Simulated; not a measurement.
Input for the program: R-B3LYP-D3(BJ)/def2-TZVP on CHN (SMILES C#N).

Input:
```yaml
crystal:
  periodic: [false, false, false]
  atoms:
    - {symbol: C, position_ang: [-0.02633959, 0.00160774, -0.00000000]}
    - {symbol: N, position_ang: [1.11096057, -0.02859536, -0.00000000]}
    - {symbol: H, position_ang: [-1.08462099, 0.02698763, 0.00000000]}
basis:
  gaussian:
    orbitals: def2-TZVP
hamiltonian:
  xc: b3lyp
  dispersion: d3bj
relax: {f_tol: 0.003, max_steps: 120}
```

Predict the final total energy.

-93.4657 hartree.
